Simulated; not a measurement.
# Surface energy of the (100) face of bcc K at several levels of theory

No measured value is used here.

```tsv
level (code)	value (J/m²)
LDA	0.14
PBE	?
HSE06	0.12
```

### Question
Complete the blanks.

### Answer

- PBE, value (J/m²): 0.11

Computed faces are unreconstructed. The slabs have six atomic layers under LDA and PBE but four under HSE06, so the small difference between PBE and HSE06 is not resolved. HSE06: exact exchange on metals is sensitive to the k mesh and can open a false gap. Values are at the level's own equilibrium cell; HSE06 at the r²SCAN cell. The program's density-functional and Hartree–Fock values are scalar-relativistic unless marked +SOC, with PAW data made under PBE.
